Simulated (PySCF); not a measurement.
Job file and geometry (Å, from GFN2-xTB, dihedral held) of an NMR shielding run on SMILES [C@@H](F)(Cl)C1=CC1, C$_{4}$H$_{4}$ClF, GIAO PBE0/pcSseg-1 NMR shielding, non-relativistic, gas phase in PySCF 2.14.0, density-fitted response routines; density fitting, a coarse starting grid and PySCF grid level 2 are the driver's defaults:

```
{"job": {"kind": "nmr", "xc": "PBE0", "basis": "pcSseg-1", "pop": false}, "charge": 0, "multiplicity": 1}
F      1.991364     1.197735     0.615862
C      1.395088     0.003781     0.350036
Cl     2.204534    -0.694540    -1.110043
C     -0.029480     0.157472     0.080163
C     -1.048609     0.856756    -0.327948
C     -1.362953    -0.528167     0.163393
H      1.610134    -0.669346     1.188270
H     -1.454508     1.757167    -0.715670
H     -1.603046    -1.306082    -0.551377
H     -1.836145    -0.659065     1.129757
```

Q: What does the program print?

A: 
```
coarse grid: 9536 points
cycle   1  E = -714.1810743426  dE =  9.463e-01  |g| = 5.840e-01  |ddm| = 2.920e+00
cycle   2  E = -714.1003902202  dE =  8.068e-02  |g| = 9.010e-01  |ddm| = 1.091e+00
cycle   3  E = -714.2479261040  dE = -1.475e-01  |g| = 1.021e-01  |ddm| = 6.977e-01
cycle   4  E = -714.2497361297  dE = -1.810e-03  |g| = 5.817e-02  |ddm| = 1.377e-01
cycle   5  E = -714.2505230807  dE = -7.870e-04  |g| = 1.169e-02  |ddm| = 5.383e-02
cycle   6  E = -714.2505518106  dE = -2.873e-05  |g| = 3.000e-03  |ddm| = 1.429e-02
cycle   7  E = -714.2505536210  dE = -1.810e-06  |g| = 8.442e-04  |ddm| = 4.218e-03
final grid: 89672 points
cycle   8  E = -714.2925131595  dE = -2.889e-05  |g| = 6.839e-03  |ddm| = 2.434e-02
cycle   9  E = -714.2925087388  dE =  4.421e-06  |g| = 8.540e-03  |ddm| = 1.409e-02
cycle  10  E = -714.2925228467  dE = -1.411e-05  |g| = 1.134e-03  |ddm| = 7.599e-03
cycle  11  E = -714.2925230200  dE = -1.733e-07  |g| = 3.415e-04  |ddm| = 1.131e-03
cycle  12  E = -714.2925230421  dE = -2.210e-08  |g| = 1.311e-04  |ddm| = 4.320e-04
cycle  13  E = -714.2925230460  dE = -3.921e-09  |g| = 3.443e-05  |ddm| = 1.415e-04
cycle  14  E = -714.2925230462  dE = -2.627e-10  |g| = 6.461e-06  |ddm| = 3.689e-05
converged SCF energy = -714.2925230462

GIAO shielding tensors (ppm)
atom      isotropic    diamagn.    paramagn.     s11        s22        s33       span
  0 F      319.757     470.968    -151.211    246.625    317.999    394.647    148.022
  1 C       81.288     237.280    -155.992     50.455     74.991    118.418     67.963
  2 Cl     650.133    1145.392    -495.259    359.283    564.692   1026.425    667.142
  3 C       61.403     257.828    -196.424    -85.896    105.569    164.538    250.434
  4 C       68.702     252.864    -184.162    -64.545     88.205    182.446    246.991
  5 C      175.890     247.775     -71.885    138.705    150.544    238.420     99.715
  6 H       24.489      26.488      -1.999     21.093     23.475     28.901      7.808
  7 H       24.358      31.753      -7.395     20.365     24.631     28.078      7.713
  8 H       30.341      29.487       0.855     24.994     27.601     38.429     13.435
  9 H       30.407      29.508       0.899     24.904     27.088     39.227     14.323
```

The geometry is no minimum: GFN2-xTB, dihedral held.

Size and cost of the density-fitted run: 129 basis functions, 8.9 s wall time on 1 thread of an Arm Neoverse V2, shared host.
